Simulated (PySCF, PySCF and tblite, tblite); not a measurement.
# CH3CH2CH2CHF2 (C4H8F2): conformers and averaged spectra, part 2 of 3

PySCF and tblite. Atoms count from 0. The steps go on from the part before.

## 7. Single-point energy, conformer 2: PBE0/def2-TZVP

The job: settings as JSON, then the geometry in Å.

```
{"job": {"xc": "PBE0", "basis": "def2-TZVP", "kind": "sp"}, "charge": 0, "multiplicity": 1}
C     -1.611733    -0.366489     0.337068
C     -0.708408     0.585310    -0.439218
C      0.701500     0.684712     0.144723
C      1.513482    -0.579672    -0.075380
F      2.731106    -0.471431     0.516410
F      1.756837    -0.777492    -1.395572
H     -1.262775    -1.393341     0.265310
H     -2.621953    -0.328556    -0.062594
H     -1.649302    -0.086132     1.387541
H     -0.642592     0.265136    -1.480765
H     -1.151028     1.582819    -0.425674
H      0.659890     0.871141     1.219183
H      1.243541     1.506700    -0.327697
H      1.040754    -1.493177     0.314500
```

Output:

```text
coarse grid: 11480 points
cycle   1  E = -356.6087398143  dE =  5.517e-01  |g| = 7.191e-01  |ddm| = 2.584e+00
cycle   2  E = -356.5382303905  dE =  7.051e-02  |g| = 1.012e+00  |ddm| = 1.015e+00
cycle   3  E = -356.6984376608  dE = -1.602e-01  |g| = 6.950e-02  |ddm| = 5.920e-01
cycle   4  E = -356.6991611772  dE = -7.235e-04  |g| = 3.537e-02  |ddm| = 6.546e-02
cycle   5  E = -356.6994365856  dE = -2.754e-04  |g| = 4.310e-03  |ddm| = 2.643e-02
cycle   6  E = -356.6994403836  dE = -3.798e-06  |g| = 1.293e-03  |ddm| = 3.791e-03
final grid: 111016 points
cycle   7  E = -356.6989115514  dE = -9.156e-05  |g| = 8.315e-03  |ddm| = 5.786e-02
cycle   8  E = -356.6989040195  dE =  7.532e-06  |g| = 1.030e-02  |ddm| = 1.266e-02
cycle   9  E = -356.6989273137  dE = -2.329e-05  |g| = 1.046e-03  |ddm| = 6.752e-03
cycle  10  E = -356.6989274561  dE = -1.425e-07  |g| = 3.626e-04  |ddm| = 9.963e-04
cycle  11  E = -356.6989274765  dE = -2.035e-08  |g| = 6.584e-05  |ddm| = 2.622e-04
cycle  12  E = -356.6989274774  dE = -8.940e-10  |g| = 1.947e-05  |ddm| = 6.278e-05
converged SCF energy = -356.6989274774
```

Wall time 12 s (1 thread of Arm Neoverse V2, shared host); peak memory 0.8 GiB.

In short: HOMO -9.10 eV, LUMO 1.12 eV; dipole 2.37 D.

## 8. Shieldings, conformer 3: PBE0/pcSseg-1

The job: settings as JSON, then the geometry in Å.

```
{"job": {"xc": "PBE0", "basis": "pcSseg-1", "kind": "nmr", "pop": false}, "charge": 0, "multiplicity": 1}
C     -1.649886     0.048417     0.193446
C     -0.551841    -0.664840    -0.586744
C      0.814300    -0.575278     0.093420
C      1.381239     0.835170     0.104351
F      2.719743     0.807216     0.337514
F      0.854811     1.588830     1.100770
H     -1.731745    -0.363779     1.196284
H     -2.606880    -0.075093    -0.307592
H     -1.443379     1.111547     0.279057
H     -0.812323    -1.720080    -0.687931
H     -0.482217    -0.244145    -1.592706
H      1.535615    -1.200920    -0.436143
H      0.748359    -0.925202     1.125573
H      1.223525     1.377684    -0.841465
```

Output:

```text
coarse grid: 11480 points
cycle   1  E = -356.3806222684  dE =  5.560e-01  |g| = 6.979e-01  |ddm| = 3.019e+00
cycle   2  E = -356.3203639502  dE =  6.026e-02  |g| = 9.584e-01  |ddm| = 9.139e-01
cycle   3  E = -356.4672206445  dE = -1.469e-01  |g| = 6.139e-02  |ddm| = 5.251e-01
cycle   4  E = -356.4678177043  dE = -5.971e-04  |g| = 3.029e-02  |ddm| = 5.955e-02
cycle   5  E = -356.4680218611  dE = -2.042e-04  |g| = 3.650e-03  |ddm| = 2.484e-02
cycle   6  E = -356.4680245012  dE = -2.640e-06  |g| = 1.103e-03  |ddm| = 3.487e-03
final grid: 111016 points
cycle   7  E = -356.5179649733  dE = -4.520e-05  |g| = 8.654e-03  |ddm| = 2.441e-02
cycle   8  E = -356.5179553570  dE =  9.616e-06  |g| = 1.134e-02  |ddm| = 1.419e-02
cycle   9  E = -356.5179822364  dE = -2.688e-05  |g| = 9.001e-04  |ddm| = 7.640e-03
cycle  10  E = -356.5179823608  dE = -1.245e-07  |g| = 2.531e-04  |ddm| = 7.337e-04
cycle  11  E = -356.5179823710  dE = -1.013e-08  |g| = 5.264e-05  |ddm| = 1.704e-04
cycle  12  E = -356.5179823715  dE = -5.767e-10  |g| = 1.430e-05  |ddm| = 4.772e-05
converged SCF energy = -356.5179823715

GIAO shielding tensors (ppm)
atom      isotropic    diamagn.    paramagn.     s11        s22        s33       span
  0 C      171.247     247.663     -76.416    159.130    169.604    185.006     25.876
  1 C      164.351     247.725     -83.374    160.173    162.693    170.187     10.014
  2 C      146.832     250.109    -103.277    133.565    146.081    160.849     27.284
  3 C       60.063     240.829    -180.766     41.616     65.720     72.853     31.237
  4 F      294.255     470.044    -175.790    181.577    327.732    373.455    191.878
  5 F      299.891     474.287    -174.396    205.893    325.016    368.765    162.872
  6 H       30.893      30.225       0.668     27.189     28.709     36.782      9.593
  7 H       30.593      28.947       1.647     25.947     27.757     38.074     12.127
  8 H       30.410      30.645      -0.235     25.490     30.498     35.242      9.752
  9 H       30.077      30.461      -0.385     24.928     28.609     36.693     11.765
 10 H       30.335      31.267      -0.932     26.035     28.974     35.995      9.960
 11 H       29.725      30.351      -0.626     24.757     29.337     35.081     10.324
 12 H       29.894      30.858      -0.964     26.892     29.168     33.621      6.729
 13 H       25.704      28.928      -3.225     23.336     25.619     28.156      4.821
```

Wall time 11 s (1 thread of Arm Neoverse V2, shared host); peak memory 0.75 GiB.

Key values: HOMO -9.22 eV, LUMO 1.43 eV; dipole 2.31 D.

## 9. Single-point energy, conformer 3: PBE0/def2-TZVP

Changed since step 8:

```diff
@@ -1,2 +1,2 @@
-{"job": {"xc": "PBE0", "basis": "pcSseg-1", "kind": "nmr", "pop": false}, "charge": 0, "multiplicity": 1}
+{"job": {"xc": "PBE0", "basis": "def2-TZVP", "kind": "sp"}, "charge": 0, "multiplicity": 1}
 C     -1.649886     0.048417     0.193446
```

Output:

```text
coarse grid: 11480 points
cycle   1  E = -356.6073854558  dE =  5.537e-01  |g| = 7.215e-01  |ddm| = 2.583e+00
cycle   2  E = -356.5356527645  dE =  7.173e-02  |g| = 1.016e+00  |ddm| = 1.045e+00
cycle   3  E = -356.6977818096  dE = -1.621e-01  |g| = 6.928e-02  |ddm| = 6.167e-01
cycle   4  E = -356.6985009394  dE = -7.191e-04  |g| = 3.527e-02  |ddm| = 6.453e-02
cycle   5  E = -356.6987729479  dE = -2.720e-04  |g| = 4.516e-03  |ddm| = 2.704e-02
cycle   6  E = -356.6987771094  dE = -4.161e-06  |g| = 1.243e-03  |ddm| = 4.090e-03
final grid: 111016 points
cycle   7  E = -356.6978258588  dE = -9.355e-05  |g| = 8.382e-03  |ddm| = 5.726e-02
cycle   8  E = -356.6978179340  dE =  7.925e-06  |g| = 1.050e-02  |ddm| = 1.277e-02
cycle   9  E = -356.6978417883  dE = -2.385e-05  |g| = 1.063e-03  |ddm| = 7.012e-03
cycle  10  E = -356.6978419362  dE = -1.480e-07  |g| = 3.673e-04  |ddm| = 1.122e-03
cycle  11  E = -356.6978419572  dE = -2.098e-08  |g| = 7.063e-05  |ddm| = 2.805e-04
cycle  12  E = -356.6978419582  dE = -9.929e-10  |g| = 2.013e-05  |ddm| = 6.289e-05
converged SCF energy = -356.6978419582
```

Wall time 12 s (1 thread of Arm Neoverse V2, shared host); peak memory 0.8 GiB.

In short: HOMO -9.20 eV, LUMO 1.17 eV; dipole 2.31 D.

## 10. Shieldings, conformer 4: PBE0/pcSseg-1

The job: settings as JSON, then the geometry in Å.

```
{"job": {"xc": "PBE0", "basis": "pcSseg-1", "kind": "nmr", "pop": false}, "charge": 0, "multiplicity": 1}
C      1.921162    -0.289204    -0.534212
C      0.525681    -0.367822     0.069533
C     -0.493222     0.386093    -0.786722
C     -1.891415     0.315135    -0.195283
F     -1.923158     0.836612     1.056848
F     -2.310494    -0.969787    -0.076230
H      1.933321    -0.727129    -1.529951
H      2.631725    -0.828652     0.086353
H      2.248606     0.745414    -0.610249
H      0.218256    -1.412041     0.152329
H      0.533870     0.060598     1.073571
H     -0.532978    -0.040550    -1.790513
H     -0.216251     1.438878    -0.865155
H     -2.645781     0.851982    -0.792967
```

Output:

```text
coarse grid: 11480 points
cycle   1  E = -356.3830348718  dE =  5.560e-01  |g| = 7.005e-01  |ddm| = 3.036e+00
cycle   2  E = -356.3178259324  dE =  6.521e-02  |g| = 9.722e-01  |ddm| = 9.329e-01
cycle   3  E = -356.4708422947  dE = -1.530e-01  |g| = 5.743e-02  |ddm| = 5.414e-01
cycle   4  E = -356.4713507135  dE = -5.084e-04  |g| = 2.924e-02  |ddm| = 5.647e-02
cycle   5  E = -356.4715403316  dE = -1.896e-04  |g| = 4.207e-03  |ddm| = 2.459e-02
cycle   6  E = -356.4715440896  dE = -3.758e-06  |g| = 1.087e-03  |ddm| = 4.070e-03
final grid: 111016 points
cycle   7  E = -356.5200881862  dE = -4.068e-05  |g| = 8.354e-03  |ddm| = 2.455e-02
cycle   8  E = -356.5200806703  dE =  7.516e-06  |g| = 1.055e-02  |ddm| = 1.397e-02
cycle   9  E = -356.5201047227  dE = -2.405e-05  |g| = 8.470e-04  |ddm| = 7.310e-03
cycle  10  E = -356.5201048295  dE = -1.068e-07  |g| = 2.234e-04  |ddm| = 6.764e-04
cycle  11  E = -356.5201048369  dE = -7.457e-09  |g| = 5.731e-05  |ddm| = 1.523e-04
cycle  12  E = -356.5201048376  dE = -7.104e-10  |g| = 1.416e-05  |ddm| = 4.960e-05
converged SCF energy = -356.5201048376

GIAO shielding tensors (ppm)
atom      isotropic    diamagn.    paramagn.     s11        s22        s33       span
  0 C      170.739     246.023     -75.285    161.032    163.657    187.527     26.495
  1 C      170.329     247.855     -77.526    163.957    171.256    175.774     11.816
  2 C      145.185     251.269    -106.084    131.266    136.583    167.705     36.440
  3 C       65.194     235.153    -169.959     43.739     67.916     83.926     40.188
  4 F      315.418     474.925    -159.507    201.629    332.195    412.429    210.801
  5 F      315.383     474.213    -158.830    201.496    332.211    412.443    210.947
  6 H       30.855      29.319       1.536     26.633     28.912     37.018     10.384
  7 H       30.315      28.562       1.753     25.595     27.641     37.707     12.112
  8 H       30.856      29.553       1.303     26.636     28.915     37.018     10.382
  9 H       29.993      31.582      -1.589     24.270     30.448     35.260     10.990
 10 H       29.993      31.844      -1.852     24.268     30.448     35.262     10.994
 11 H       30.088      31.328      -1.240     26.604     29.231     34.429      7.825
 12 H       30.088      31.629      -1.542     26.602     29.229     34.432      7.830
 13 H       25.358      26.570      -1.212     22.934     23.636     29.504      6.570
```

It took 11 s on 1 thread of Arm Neoverse V2, shared host; peak memory 0.72 GiB.

Key values: HOMO -9.16 eV, LUMO 1.50 eV; dipole 2.09 D.

## 11. Single-point energy, conformer 4: PBE0/def2-TZVP

Changed since step 10:

```diff
@@ -1,2 +1,2 @@
-{"job": {"xc": "PBE0", "basis": "pcSseg-1", "kind": "nmr", "pop": false}, "charge": 0, "multiplicity": 1}
+{"job": {"xc": "PBE0", "basis": "def2-TZVP", "kind": "sp"}, "charge": 0, "multiplicity": 1}
 C      1.921162    -0.289204    -0.534212
```

Output:

```text
coarse grid: 11480 points
cycle   1  E = -356.6091109037  dE =  5.535e-01  |g| = 7.248e-01  |ddm| = 2.557e+00
cycle   2  E = -356.5310698379  dE =  7.804e-02  |g| = 1.033e+00  |ddm| = 9.556e-01
cycle   3  E = -356.7009528248  dE = -1.699e-01  |g| = 6.512e-02  |ddm| = 5.554e-01
cycle   4  E = -356.7015697422  dE = -6.169e-04  |g| = 3.414e-02  |ddm| = 6.214e-02
cycle   5  E = -356.7018224934  dE = -2.528e-04  |g| = 5.058e-03  |ddm| = 2.538e-02
cycle   6  E = -356.7018280426  dE = -5.549e-06  |g| = 1.248e-03  |ddm| = 3.980e-03
final grid: 111016 points
cycle   7  E = -356.6996659718  dE = -9.026e-05  |g| = 7.997e-03  |ddm| = 5.183e-02
cycle   8  E = -356.6996601010  dE =  5.871e-06  |g| = 9.595e-03  |ddm| = 1.182e-02
cycle   9  E = -356.6996808716  dE = -2.077e-05  |g| = 9.169e-04  |ddm| = 6.485e-03
cycle  10  E = -356.6996809728  dE = -1.012e-07  |g| = 3.562e-04  |ddm| = 7.920e-04
cycle  11  E = -356.6996809918  dE = -1.899e-08  |g| = 6.641e-05  |ddm| = 2.442e-04
cycle  12  E = -356.6996809926  dE = -8.578e-10  |g| = 2.351e-05  |ddm| = 5.502e-05
converged SCF energy = -356.6996809926
```

Wall time 12 s (1 thread of Arm Neoverse V2, shared host); peak memory 0.8 GiB.

In short: HOMO -9.13 eV, LUMO 1.20 eV; dipole 2.04 D.

## 12. Shieldings, conformer 5: PBE0/pcSseg-1

The job: settings as JSON, then the geometry in Å.

```
{"job": {"xc": "PBE0", "basis": "pcSseg-1", "kind": "nmr", "pop": false}, "charge": 0, "multiplicity": 1}
C     -1.558317     0.446566     0.400879
C     -0.613215    -0.737333     0.233877
C      0.501312    -0.479470    -0.785657
C      1.609714     0.425771    -0.266922
F      2.100678    -0.023463     0.915242
F      1.181784     1.691378    -0.036244
H     -1.034744     1.317346     0.783607
H     -2.351406     0.191976     1.099656
H     -2.011812     0.709321    -0.552745
H     -0.162979    -0.989294     1.195687
H     -1.184232    -1.605179    -0.102814
H      0.091891    -0.019474    -1.686612
H      0.972645    -1.424944    -1.060689
H      2.458001     0.496326    -0.967551
```

Output:

```text
coarse grid: 11480 points
cycle   1  E = -356.3814919168  dE =  5.560e-01  |g| = 6.969e-01  |ddm| = 3.022e+00
cycle   2  E = -356.3197333364  dE =  6.176e-02  |g| = 9.598e-01  |ddm| = 9.240e-01
cycle   3  E = -356.4685325299  dE = -1.488e-01  |g| = 6.002e-02  |ddm| = 5.332e-01
cycle   4  E = -356.4690884562  dE = -5.559e-04  |g| = 2.970e-02  |ddm| = 5.742e-02
cycle   5  E = -356.4692824091  dE = -1.940e-04  |g| = 3.854e-03  |ddm| = 2.398e-02
cycle   6  E = -356.4692854135  dE = -3.004e-06  |g| = 9.979e-04  |ddm| = 3.671e-03
final grid: 111016 points
cycle   7  E = -356.5185088573  dE = -4.073e-05  |g| = 8.441e-03  |ddm| = 2.275e-02
cycle   8  E = -356.5185005808  dE =  8.277e-06  |g| = 1.076e-02  |ddm| = 1.379e-02
cycle   9  E = -356.5185257714  dE = -2.519e-05  |g| = 8.476e-04  |ddm| = 7.378e-03
cycle  10  E = -356.5185258741  dE = -1.027e-07  |g| = 2.368e-04  |ddm| = 6.580e-04
cycle  11  E = -356.5185258826  dE = -8.494e-09  |g| = 5.060e-05  |ddm| = 1.592e-04
cycle  12  E = -356.5185258831  dE = -5.415e-10  |g| = 1.408e-05  |ddm| = 4.621e-05
converged SCF energy = -356.5185258831

GIAO shielding tensors (ppm)
atom      isotropic    diamagn.    paramagn.     s11        s22        s33       span
  0 C      169.616     247.197     -77.580    156.231    166.453    186.165     29.934
  1 C      168.697     246.803     -78.106    159.323    169.869    176.898     17.575
  2 C      147.587     251.023    -103.437    138.827    144.053    159.880     21.053
  3 C       64.110     235.526    -171.416     42.349     67.855     82.127     39.778
  4 F      316.575     474.408    -157.834    204.996    330.548    414.180    209.184
  5 F      307.948     475.130    -167.182    203.033    326.877    393.935    190.902
  6 H       30.072      30.426      -0.354     24.794     30.554     34.869     10.074
  7 H       30.584      28.967       1.617     25.979     27.662     38.110     12.131
  8 H       30.889      30.086       0.803     27.202     28.665     36.799      9.597
  9 H       29.639      30.952      -1.312     25.416     29.026     34.477      9.061
 10 H       30.330      30.518      -0.188     24.676     28.968     37.346     12.669
 11 H       30.121      31.332      -1.211     27.106     28.592     34.665      7.559
 12 H       29.807      30.478      -0.671     25.707     28.024     35.690      9.983
 13 H       25.336      26.790      -1.454     22.832     23.580     29.596      6.765
```

Run time: 11 s. Hardware: 1 thread of Arm Neoverse V2, shared host; peak memory 0.75 GiB.

In short: HOMO -9.02 eV, LUMO 1.42 eV; dipole 2.06 D.

## 13. Single-point energy, conformer 5: PBE0/def2-TZVP

Changed since step 12:

```diff
@@ -1,2 +1,2 @@
-{"job": {"xc": "PBE0", "basis": "pcSseg-1", "kind": "nmr", "pop": false}, "charge": 0, "multiplicity": 1}
+{"job": {"xc": "PBE0", "basis": "def2-TZVP", "kind": "sp"}, "charge": 0, "multiplicity": 1}
 C     -1.558317     0.446566     0.400879
```

Output:

```text
coarse grid: 11480 points
cycle   1  E = -356.6075979720  dE =  5.539e-01  |g| = 7.223e-01  |ddm| = 2.559e+00
cycle   2  E = -356.5331000423  dE =  7.450e-02  |g| = 1.021e+00  |ddm| = 9.560e-01
cycle   3  E = -356.6988118998  dE = -1.657e-01  |g| = 6.749e-02  |ddm| = 5.585e-01
cycle   4  E = -356.6994757431  dE = -6.638e-04  |g| = 3.454e-02  |ddm| = 6.223e-02
cycle   5  E = -356.6997319727  dE = -2.562e-04  |g| = 4.782e-03  |ddm| = 2.569e-02
cycle   6  E = -356.6997366869  dE = -4.714e-06  |g| = 1.148e-03  |ddm| = 4.607e-03
final grid: 111016 points
cycle   7  E = -356.6974720516  dE = -8.660e-05  |g| = 8.226e-03  |ddm| = 5.539e-02
cycle   8  E = -356.6974649454  dE =  7.106e-06  |g| = 1.008e-02  |ddm| = 1.279e-02
cycle   9  E = -356.6974877588  dE = -2.281e-05  |g| = 9.242e-04  |ddm| = 6.991e-03
cycle  10  E = -356.6974878593  dE = -1.005e-07  |g| = 3.544e-04  |ddm| = 7.454e-04
cycle  11  E = -356.6974878781  dE = -1.871e-08  |g| = 6.339e-05  |ddm| = 2.527e-04
cycle  12  E = -356.6974878789  dE = -8.040e-10  |g| = 1.911e-05  |ddm| = 6.181e-05
converged SCF energy = -356.6974878789
```

It took 13 s on 1 thread of Arm Neoverse V2, shared host; peak memory 0.8 GiB.

This run: HOMO -8.98 eV, LUMO 1.20 eV; dipole 2.03 D.

## 14. The ensemble: properties at PBE0/pcSseg-1

The job: settings as JSON, then the geometry in Å.

```
{"job": {"study": "conf", "smiles": "CCCC(F)F", "search": {"seed": 7206, "n_embed": 90, "ff_keep": 18, "window": 3.0, "nmax": 10, "temps": [220, 260, 298.15, 340, 380], "t_ref": 298.15, "order": 0.0005}, "level": {"nmr": {"xc": "PBE0", "basis": "pcSseg-1"}, "sp": {"xc": "PBE0", "basis": "def2-TZVP"}}, "kind": "conf"}, "charge": 0, "multiplicity": 1}
C      1.959727    -0.064011     0.071558
C      0.562180     0.541339     0.093283
C     -0.508643    -0.525218    -0.127919
C     -1.902424     0.074948    -0.105958
F     -2.213477     0.543248     1.128827
F     -2.839131    -0.863893    -0.395492
H      2.708025     0.706042     0.239253
H      2.158198    -0.533554    -0.889165
H      2.062319    -0.816753     0.849288
H      0.388257     1.027394     1.055012
H      0.482166     1.302711    -0.686070
H     -0.452414    -1.283818     0.655458
H     -0.370638    -1.014873    -1.093526
H     -2.034823     0.905967    -0.816715
```

Output:

```text
conformer  sym    E(xTB)   E(DFT)   G(298.15 K)  weight  dipole/D
    1     C1      0.000    0.000    0.000   0.6024    2.338
    2     C1      0.394    0.639    0.756   0.1681    2.367
    3     C1      0.484    1.291    1.543   0.0445    2.310
    4     Cs      0.362    0.306    0.805   0.1548    2.044
    5     C1      1.414    1.509    1.773   0.0302    2.034

mean shielding (ppm) by class
class atoms           220 K      260 K   298.15 K      340 K      380 K
  0 C  0            170.778    170.818    170.846    170.868    170.884
  1 C  1            166.333     166.42    166.481    166.531    166.568
  2 C  2            145.284    145.375    145.452    145.525    145.586
  3 C  3             63.213     63.278     63.319     63.348     63.366
  4 F  4,5          309.161    309.255    309.298    309.314    309.312
  5 H  6,7,8         30.636     30.637     30.637     30.637     30.636
  6 H  9,10           30.24     30.229     30.221     30.213     30.207
  7 H  11,12         29.993     29.988     29.985     29.981     29.978
  8 H  13            25.601     25.592     25.584     25.578     25.573
```

The search (ETKDG, MMFF94s, GFN2-xTB) embedded 90 structures, kept 5 distinct ones after the force field and 5 after xTB; 5 were carried on (window 3.0 kcal/mol at the search's own energies). Energies: PBE0/def2-TZVP with D3(BJ).

Conformer by conformer (298 K):

```csv
no.,group,mirror pair,ΔE xTB,ΔE DFT,ΔG,weight (%),μ (D),C0–C1–C2–C3 (°),C1–C2–C3–F4 (°),"A, B, C (GHz)"
1,C1,yes,0.00,0.00,0.00,60.2,2.34,180,-67,"7.93, 1.73, 1.52"
2,C1,yes,0.39,0.64,0.76,16.8,2.37,71,-177,"6.37, 1.98, 1.82"
3,C1,yes,0.48,1.29,1.54,4.5,2.31,-68,-162,"6.56, 2.19, 1.77"
4,Cs,no,0.36,0.31,0.81,15.5,2.04,180,59,"6.76, 1.92, 1.76"
5,C1,yes,1.41,1.51,1.77,3.0,2.03,76,52,"5.15, 2.52, 2.19"
```

Energies in kcal/mol. ΔG holds xTB vibrations and rotation, symmetry numbers and mirror pairs.

Weights (%) by temperature:

```csv
no.,220 K,260 K,298 K,340 K,380 K
1,69.1,64.2,60.2,56.7,53.8
2,12.9,15.2,16.8,18.2,19.1
4,14.4,15.1,15.5,15.7,15.7
3,2.3,3.4,4.5,5.5,6.5
5,1.3,2.2,3.0,4.0,4.9
```

Other ways of weighting, at the same temperature:

```csv
scheme,1,2,4,3,5,mean μ (D)
DFT free energy,60,17,15,4,3,2.29
"DFT energy, symmetry counted",55,19,16,6,4,2.28
DFT energy alone,47,16,28,5,4,2.25
"xTB energy, symmetry counted",43,22,12,19,4,2.29
xTB free energy,50,21,12,14,3,2.30
lowest conformer only,100,0,0,0,0,2.34
equal weights,20,20,20,20,20,2.22
conformers found from three starts alone,76,0,20,0,4,2.27
```

Shifts against references run at the same level (¹³C TMS 186.9, ¹⁹F CFCl3 170.9, ¹H TMS 31.72 ppm of shielding), by class of atoms, at 298 K:

```csv
atoms,environment,no. 1,no. 2,no. 4,average
C3,sp3 CH bonded to 2 F,124.4,121.8,121.7,123.6
C2,sp3 CH2,42.0,40.0,41.7,41.5
C1,sp3 CH2,21.5,20.0,16.6,20.4
C0,methyl carbon,16.4,14.7,16.2,16.1
H13,hydrogen on an sp3 CH bonded to 2 F,6.04,6.24,6.36,6.13
"H11, H12",hydrogen on an sp3 CH2,1.72,1.83,1.63,1.73
"H9, H10",hydrogen on an sp3 CH2,1.40,1.59,1.72,1.50
"H6, H7, H8",hydrogen on a methyl carbon,1.09,1.04,1.04,1.08
"F4, F5",fluorine of a CF2 group,-136.6,-141.7,-144.5,-138.4
```

Effective distances for nuclear Overhauser effects, ⟨r⁻⁶⟩^(−1/6) over all pairs of two classes (Å): H6···H9 2.60; H9···H11 2.65; H11···H13 2.68; H9···H13 2.88; H6···H11 2.96; H6···H13 3.50.

(Continued in part 3 of 3.)
